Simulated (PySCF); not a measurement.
# C5H8O (propargylethyl ether) at 4 levels

We compute a comparison of 4 runs (HF/STO-3G, TPSSh/STO-3G, B3LYP/6-31G*, PBE0/def2-SVP) of C5H8O (propargylethyl ether). The job is set up through a Python script.

The results are computed with PySCF 2.14.0.

## 1. The molecule

The species is C5H8O (14 atoms), meant as a singlet with charge 0. As SMILES, `C#CCOCC`. Geometry: relaxed at PBE0-D4/def2-TZVP. This is one conformer, not always the lowest.

Bond lengths: C1–C2 1.200 Å, C2–C3 1.462 Å, C3–O4 1.404 Å, O4–C5 1.415 Å, C5–C6 1.514 Å, C1–H7 1.064 Å, C3–H8 1.099 Å, C3–H9 1.093 Å, C5–H10 1.092 Å, C5–H11 1.098 Å, C6–H12 1.092 Å, C6–H13 1.092 Å, C6–H14 1.093 Å. Some angles: C1–C2–C3 179.6°, C2–C3–O4 114.0°, C3–O4–C5 115.0°, O4–C5–C6 113.8°, C2–C1–H7 179.6°, C2–C3–H8 108.7°, C2–C3–H9 109.2°, O4–C3–H8 111.6°, O4–C3–H9 105.9°, O4–C5–H10 104.6°.

## 2. Energy and gradient at HF/STO-3G (run 1)

File calc.py:

```python
import pyscf.grad
from pyscf import gto, scf

mol = gto.Mole()
mol.atom = '''
C       -1.801500       1.434200       1.626100
C       -0.887800       0.665700       1.502900
C        0.219300      -0.275500       1.346100
O        1.205700       0.147500       0.441100
C        0.753000       0.358200      -0.883100
C        0.350100      -0.913400      -1.600200
H       -2.608300       2.119100       1.740200
H       -0.188900      -1.257500       1.070200
H        0.726500      -0.397800       2.306300
H        1.598200       0.825800      -1.391900
H       -0.075200       1.078400      -0.883000
H       -0.545300      -1.365400      -1.167800
H        1.158900      -1.646700      -1.571400
H        0.126900      -0.690100      -2.646300
'''
mol.basis = 'sto-3g'
mol.max_memory = 1860
mol.verbose = 3
mol.build()

myscf = scf.RHF(mol)
myscf.conv_tol = 1e-10
myscf.kernel()
if not myscf.converged:
    myscf = myscf.newton().run(myscf.mo_coeff, myscf.mo_occ)

e_final = myscf.e_tot
print('Final energy', e_final)
grad = myscf.Gradients().kernel()
myscf.analyze()
```

On the command line:

```console
OMP_NUM_THREADS=1 python calc.py
```

Log:

```text
converged SCF energy = -265.431120226227
[... 12 lines left out ...]
MO #3   energy= -11.0964298683619  occ= 2
[... 4 lines left out ...]
MO #8   energy= -1.00075478001525  occ= 2
[... 4 lines left out ...]
MO #13  energy= -0.630622540339094 occ= 2
[... 4 lines left out ...]
MO #18  energy= -0.49899259752197  occ= 2
[... 4 lines left out ...]
MO #23  energy= -0.326794898824292 occ= 2
[... 4 lines left out ...]
MO #28  energy= 0.621389448013369  occ= 0
[... 4 lines left out ...]
MO #33  energy= 0.744398934698388  occ= 0
[... 4 lines left out ...]
MO #38  energy= 1.48294338914012   occ= 0
[... 15 lines left out ...]
Dipole moment(X, Y, Z, Debye): -0.99627, -0.36338, -0.57215
```

Run time: 3.3 s. Hardware: 1 thread of Intel Xeon at 2.70GHz, shared host; peak memory 0.12 GiB.

## 3. Energy and gradient at TPSSh/STO-3G (run 2)

File start.xyz:

```xyz
14

C     -1.801500     1.434200     1.626100
C     -0.887800     0.665700     1.502900
C      0.219300    -0.275500     1.346100
O      1.205700     0.147500     0.441100
C      0.753000     0.358200    -0.883100
C      0.350100    -0.913400    -1.600200
H     -2.608300     2.119100     1.740200
H     -0.188900    -1.257500     1.070200
H      0.726500    -0.397800     2.306300
H      1.598200     0.825800    -1.391900
H     -0.075200     1.078400    -0.883000
H     -0.545300    -1.365400    -1.167800
H      1.158900    -1.646700    -1.571400
H      0.126900    -0.690100    -2.646300
```

File input.py:

```python
import pyscf.grad
from pyscf import gto, dft

system = gto.M(
    atom='start.xyz',
    verbose=3,
    basis='sto-3g',
    max_memory=1860,
)

mf = dft.RKS(system, xc='tpssh')
mf.grids.level = 5
mf.conv_tol = 1e-10
mf.kernel()
if not mf.converged:
    mf = mf.newton().run(mf.mo_coeff, mf.mo_occ)

etot = mf.e_tot
print(f'total energy: {etot:.8f} hartree')
grad = mf.Gradients().kernel()
dip = mf.dip_moment()
pop, q = mf.mulliken_pop()
```

On the command line:

```console
OMP_NUM_THREADS=1 python input.py
```

Log:

```text
converged SCF energy = -267.132960745008
total energy: -267.13296075 hartree
--------------- RKS gradients ---------------
         x                y                z
0 C    -0.0015487296     0.0003347560     0.0004643699
1 C     0.0207963626    -0.0117865684    -0.0063017157
2 C     0.0184010648     0.0183143212    -0.0069532523
3 O    -0.0746975023    -0.0124612924    -0.0145517877
4 C     0.0162553803    -0.0145339946     0.0080809094
5 C     0.0086145824     0.0194084428     0.0180018438
6 H     0.0113437400    -0.0098874407    -0.0013707491
7 H     0.0087165543     0.0162433358     0.0013445545
8 H    -0.0092582944     0.0023159337    -0.0147823058
9 H    -0.0116057225    -0.0055679283     0.0078337664
10 H     0.0124141050    -0.0087418437     0.0050496879
11 H     0.0051684267     0.0022730209    -0.0040368637
12 H    -0.0054361250     0.0050494244    -0.0002858556
13 H     0.0008355842    -0.0009551145     0.0075053187
----------------------------------------------
Dipole moment(X, Y, Z, Debye): -0.69098, -0.38304, -0.58644
 ** Mulliken pop  **
pop of  0 C 1s            1.99310
pop of  0 C 2s            1.12533
pop of  0 C 2px           1.00185
pop of  0 C 2py           1.00422
pop of  0 C 2pz           1.00836
pop of  1 C 1s            1.99309
pop of  1 C 2s            1.11275
pop of  1 C 2px           0.96838
pop of  1 C 2py           0.98333
pop of  1 C 2pz           0.99645
pop of  2 C 1s            1.99051
pop of  2 C 2s            1.17242
pop of  2 C 2px           0.90383
pop of  2 C 2py           0.99857
pop of  2 C 2pz           0.97564
pop of  3 O 1s            1.99749
pop of  3 O 2s            1.83530
pop of  3 O 2px           1.42522
pop of  3 O 2py           1.83008
pop of  3 O 2pz           1.11427
pop of  4 C 1s            1.99073
pop of  4 C 2s            1.18434
pop of  4 C 2px           1.02829
pop of  4 C 2py           0.99868
pop of  4 C 2pz           0.82801
pop of  5 C 1s            1.99043
pop of  5 C 2s            1.19481
pop of  5 C 2px           1.02747
pop of  5 C 2py           0.99006
pop of  5 C 2pz           1.01696
pop of  6 H 1s            0.88822
pop of  7 H 1s            0.91478
pop of  8 H 1s            0.89635
pop of  9 H 1s            0.91787
pop of  10 H 1s           0.92658
pop of  11 H 1s           0.92845
pop of  12 H 1s           0.92408
pop of  13 H 1s           0.92372
 ** Mulliken atomic charges  **
charge of    0C =     -0.13286
charge of    1C =     -0.05400
charge of    2C =     -0.04096
charge of    3O =     -0.20236
charge of    4C =     -0.03005
charge of    5C =     -0.21972
charge of    6H =      0.11178
charge of    7H =      0.08522
charge of    8H =      0.10365
charge of    9H =      0.08213
charge of   10H =      0.07342
charge of   11H =      0.07155
charge of   12H =      0.07592
charge of   13H =      0.07628
```

It took 29 s on 1 thread of Intel Xeon at 2.70GHz, shared host; peak memory 0.44 GiB.

Run 3 isn't shown in full; the table further down has it.

## 4. Energy and forces at PBE0/def2-SVP (run 4)

start.xyz: that of step 3 with these lines changed.

```diff
@@ -1,3 +1,3 @@
 14
-
+C5H8O
 C     -1.801500     1.434200     1.626100
```

File run.py:

```python
# C#CCOCC
import pyscf.grad
from pyscf import gto, dft

mol = gto.Mole()
mol.atom = 'start.xyz'
mol.max_memory = 1860
mol.verbose = 4
mol.basis = 'def2-svp'
mol.build()

myscf = dft.RKS(mol, xc='pbe0')
myscf.grids.level = 5
myscf.conv_tol = 1e-10
myscf.kernel()
if not myscf.converged:
    myscf = myscf.newton().run(myscf.mo_coeff, myscf.mo_occ)

etot = myscf.e_tot
print('E = %.10f Eh' % etot)
grad = myscf.Gradients().kernel()
dip = myscf.dip_moment()
pop, q = myscf.mulliken_pop()
```

On the command line:

```console
OMP_NUM_THREADS=1 python run.py
```

Log:

```text
PySCF version 2.14.0

[... 83 lines left out ...]
converged SCF energy = -269.95672714835
[... 13 lines left out ...]
Dipole moment(X, Y, Z, Debye): -1.00384, -0.41572, -0.59584
[... 139 lines left out ...]
charge of   13H =      0.04442
```

It took 65 s on 1 thread of Intel Xeon at 2.70GHz, shared host; peak memory 1.3 GiB.

## 5. The series

```csv
run,level,integration grid,Cartesian functions,energy (Eh),dipole moment (D),HOMO energy (eV),LUMO energy (eV),wall time
1,HF/STO-3G,–,no,-265.431120,1.20,-8.89,10.11,3.3 s
2,TPSSh/STO-3G,5,no,-267.132961,0.98,-3.41,3.98,29 s
3,B3LYP/6-31G* (Cartesian functions),5,yes,-270.477662,1.21,-7.07,1.00,58 s
4,PBE0/def2-SVP,5,no,-269.956727,1.24,-7.54,0.87,65 s
```

## 6. Summary of results

```
                       quantity          value
            run 4: total energy  -269.95673 Eh
           run 4: dipole moment         1.24 D
             run 4: HOMO energy       -7.54 eV
             run 4: LUMO energy        0.87 eV
           run 4: HOMO–LUMO gap        8.41 eV
run 4: largest force on an atom     0.989 eV/Å
```

In words: The dipole moment (its size) runs from 0.98 D (TPSSh/STO-3G) to 1.24 D (PBE0/def2-SVP). The two ends differ in method and basis. The HOMO–LUMO gap runs from 7.38 eV (TPSSh/STO-3G) to 19.01 eV (HF/STO-3G). Exact exchange widens orbital gaps. Totals of different functionals can't be ranked against each other. In runs 1, 2 the basis is minimal, so the values are rough. All runs together took 2.6 min, the longest 65 s.
